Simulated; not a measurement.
# NO+ (nitrosonium): a chain of runs

We compute a series of 8 runs (HF/STO-3G, UHF/STO-3G) of NO+ (nitrosonium). 

The results are computed with an electronic-structure code.

## 1. The system as given

NO+: 2 atoms, total charge +1, spin state singlet. As SMILES, `N#[O+]`. Geometry: the measured bond length.

Bond lengths: N1–O2 1.063 Å.

## 2. The energy at HF/STO-3G (run 1)

molecule.yaml reads:

```yaml
crystal:
  periodic: [false, false, false]
  atoms:
    - symbol: N
      position_ang: [0.000000, 0.000000, 0.000000]
    - symbol: O
      position_ang: [0.000000, 0.000000, 1.063220]
basis:
  gaussian: {orbitals: STO-3G}
total_charge: 1
output: {orbitals: {seedname: orbitals}}
hamiltonian: {xc: hf}
```

Launch:

```console
$ dft run molecule.yaml --threads 1 --pin off --max-ram 2610MiB --events-out events.jsonl --progress --plain --runs-dir runs
```

The program printed:

```text
Warning: RAYON_NUM_THREADS=1 ignored (pool sized by the plan → 1); use --threads N
Functional definition: HF
  name "HF"
  exchange = exact_x
  correlation = 0
137 factors; integrals over basis functions are off by at most 1.4e-5 eV
mean field evaluation 1: about -3459.9783 eV, gradient 2.0e1 eV
mean field evaluation 2: about -3459.9871 eV, gradient 2.0e1 eV
mean field evaluation 4: about -3460.9121 eV, gradient 6.9e-1 eV
mean field evaluation 8: about -3460.9127 eV, gradient 1.3e-6 eV
mean field -3460.91273682 eV, -127.1861971871 hartree, gradient 2.0e-5 eV, S^2 0.000000; 0 other end points of the search recorded, 0 dependent functions left out
reference -3460.91273682 eV, -127.1861971871 hartree; 7, 7 occupied and 3, 3 virtual orbitals, 137 factors
Total energy: -3460.91273682 eV, -127.1861971871 hartree
```

It took 0.04 s on 1 thread of AMD EPYC 9R45 (Zen 5), shared host.

## 3. A single-point energy at UHF/STO-3G (fill excite 0 0, maximum overlap yes) (run 2)

input.yaml reads:

```yaml
crystal:
  periodic: [false, false, false]
  atoms:
    - {symbol: "N", position_ang: [0.000000, 0.000000, 0.000000]}
    - {symbol: O, position_ang: [0.000000, 0.000000, 1.063220]}
basis:
  gaussian:
    orbitals: STO-3G
    initial_orbitals: start.molden
    maximum_overlap: true
total_charge: 1
magnetization:
  spin_polarized: true
  initial_magnetization: 0
hamiltonian:
  xc: hf
output: {orbitals: {seedname: orbitals}}
```

Launch:

```console
$ dft run input.yaml --threads 1 --pin off --max-ram 2610MiB --events-out events.jsonl --progress --plain --runs-dir runs
```

The program printed:

```text
Warning: RAYON_NUM_THREADS=1 ignored (pool sized by the plan → 1); use --threads N
Functional definition: HF
  name "HF"
  exchange = exact_x
  correlation = 0
these checks for a lower state are left out or cut short: stability, starts, cluster_reference, orbital_swaps, neighbouring_geometries, increment
137 factors; integrals over basis functions are off by at most 1.4e-5 eV
mean field evaluation 1: about -3452.5468 eV, gradient 8.6e0 eV
mean field evaluation 2: about -3452.9262 eV, gradient 4.4e0 eV
mean field evaluation 4: about -3453.0566 eV, gradient 6.1e-1 eV
mean field evaluation 8: about -3453.1131 eV, gradient 7.2e-1 eV
mean field evaluation 16: about -3453.2266 eV, gradient 2.4e-6 eV
mean field -3453.22655499 eV, -126.9037352148 hartree, gradient 1.6e-6 eV, S^2 1.125196; 0 other end points of the search recorded, 0 dependent functions left out
reference -3453.22655499 eV, -126.9037352148 hartree; 7, 7 occupied and 3, 3 virtual orbitals, 137 factors
Total energy: -3453.22655499 eV, -126.9037352148 hartree
Checks for a lower state left out: stability, starts, cluster_reference, orbital_swaps, neighbouring_geometries, increment
```

Run time: 0.04 s. Hardware: 1 thread of AMD EPYC 9R45 (Zen 5), shared host.

## 4. The triplet: a single-point energy at UHF/STO-3G (run 3)

job.yaml reads:

```yaml
basis:
  gaussian:
    orbitals: STO-3G
crystal:
  periodic: [false, false, false]
  atoms:
    - {symbol: N, position_ang: [0.000000, 0.000000, 0.000000]}
    - {symbol: O, position_ang: [0.000000, 0.000000, 1.063220]}
total_charge: 1
magnetization:
  spin_polarized: true
  initial_magnetization: 2
hamiltonian:
  xc: hf
```

Launch:

```console
$ dft run job.yaml --threads 1 --pin off --max-ram 2610MiB --events-out events.jsonl --progress --plain --runs-dir runs
```

The program printed:

```text
Warning: RAYON_NUM_THREADS=1 ignored (pool sized by the plan → 1); use --threads N
Functional definition: HF
  name "HF"
  exchange = exact_x
  correlation = 0
137 factors; integrals over basis functions are off by at most 1.4e-5 eV
mean field evaluation 1: about -3453.0348 eV, gradient 1.4e1 eV
mean field evaluation 2: about -3453.0972 eV, gradient 1.4e1 eV
mean field evaluation 4: about -3454.2137 eV, gradient 2.2e0 eV
mean field evaluation 8: about -3454.6051 eV, gradient 1.2e0 eV
mean field evaluation 16: about -3454.7087 eV, gradient 1.6e-4 eV
mean field evaluation 32: about -3453.2203 eV, gradient 6.1e0 eV
mean field evaluation 64: about -3454.2144 eV, gradient 2.2e0 eV
mean field -3454.70872959 eV, -126.9582041267 hartree, gradient 2.1e-5 eV, S^2 2.208159; 0 other end points of the search recorded, 0 dependent functions left out
reference -3454.70872959 eV, -126.9582041267 hartree; 8, 6 occupied and 2, 4 virtual orbitals, 137 factors
Total energy: -3454.70872959 eV, -126.9582041267 hartree
```

It took 0.04 s on 1 thread of AMD EPYC 9R45 (Zen 5), shared host.

Runs 4 to 7 aren't shown in full; the table further down has their settings and results.

## 5. Doublet [NO]2+: the energy at UHF/STO-3G (run 8)

molecule.yaml reads:

```yaml
crystal:
  periodic: [false, false, false]
  atoms:
    - {symbol: "N", position_ang: [0.000000, 0.000000, 0.000000]}
    - {symbol: O, position_ang: [0.000000, 0.000000, 1.063220]}
basis:
  gaussian: {orbitals: STO-3G}
magnetization: {spin_polarized: true, initial_magnetization: 1}
total_charge: 2
hamiltonian: {xc: hf}
```

Launch:

```console
$ dft run molecule.yaml --threads 1 --pin off --max-ram 2610MiB --events-out events.jsonl --progress --plain --runs-dir runs
```

The program printed:

```text
Warning: RAYON_NUM_THREADS=1 ignored (pool sized by the plan → 1); use --threads N
Functional definition: HF
  name "HF"
  exchange = exact_x
  correlation = 0
137 factors; integrals over basis functions are off by at most 1.4e-5 eV
mean field evaluation 1: about -3425.2745 eV, gradient 3.4e1 eV
mean field evaluation 2: about -3425.2863 eV, gradient 3.4e1 eV
mean field evaluation 4: about -3430.8674 eV, gradient 2.4e0 eV
mean field evaluation 8: about -3430.6331 eV, gradient 1.6e0 eV
mean field evaluation 16: about -3431.8613 eV, gradient 3.5e-4 eV
mean field evaluation 32: about -3428.7839 eV, gradient 7.2e0 eV
mean field -3431.86125357 eV, -126.1185748696 hartree, gradient 7.5e-6 eV, S^2 1.364728; 2 other end points of the search recorded, 0 dependent functions left out
reference -3431.86125357 eV, -126.1185748696 hartree; 7, 6 occupied and 3, 4 virtual orbitals, 137 factors
Total energy: -3431.86125357 eV, -126.1185748696 hartree
```

It took 0.04 s on 1 thread of AMD EPYC 9R45 (Zen 5), shared host.

## 6. All runs side by side

```csv
run,level,maximum overlap,fill,partner,energy (Eh),wall time
1,HF/STO-3G,–,–,base,-127.186197,0.04 s
2,"UHF/STO-3G (fill excite 0 0, maximum overlap yes)",yes,excite 0 0,excited,-126.903735,0.04 s
3,UHF/STO-3G,–,–,triplet,-126.958204,0.04 s
4,"UHF/STO-3G (fill excite 0 1, maximum overlap yes)",yes,excite 0 1,excited,-126.903735,0.04 s
5,"UHF/STO-3G (fill hole 0, maximum overlap yes)",yes,hole 0,core hole,-106.280930,0.04 s
6,"UHF/STO-3G (fill hole 1, maximum overlap yes)",yes,hole 1,core hole,crashed,0.1 s
7,"UHF/STO-3G (fill hole 4, maximum overlap yes)",yes,hole 4,valence hole,-126.014725,0.04 s
8,UHF/STO-3G,–,–,cation,-126.118575,0.04 s
```

## 7. Summary of results

```
                                            quantity          value
                 doublet [NO]2+, run 8: total energy  -126.11857 Eh
                         doublet [NO]2+, run 8: ⟨S²⟩          1.365
vertical ionisation energy (to the doublet dication)      29.051 eV
    vertical energy of the triplet above the singlet       6.204 eV
```

In words: Removing an electron at fixed nuclei costs 29.05 eV (670 kcal/mol). −ε(HOMO) before ionisation, 30.52 eV, is 1.46 eV above this ionisation energy. Its partner is spin-contaminated (⟨S²⟩ = 1.36). At this shape the triplet lies 6.20 eV (143 kcal/mol) above the singlet. Its partner is spin-contaminated (⟨S²⟩ = 2.21). Spin contamination: run 2 ⟨S²⟩ = 1.13, run 3 ⟨S²⟩ = 2.21, run 4 ⟨S²⟩ = 1.13, run 8 ⟨S²⟩ = 1.36. All runs together took 0.38 s, the longest 0.1 s. 1 of the 8 runs gave no usable result.
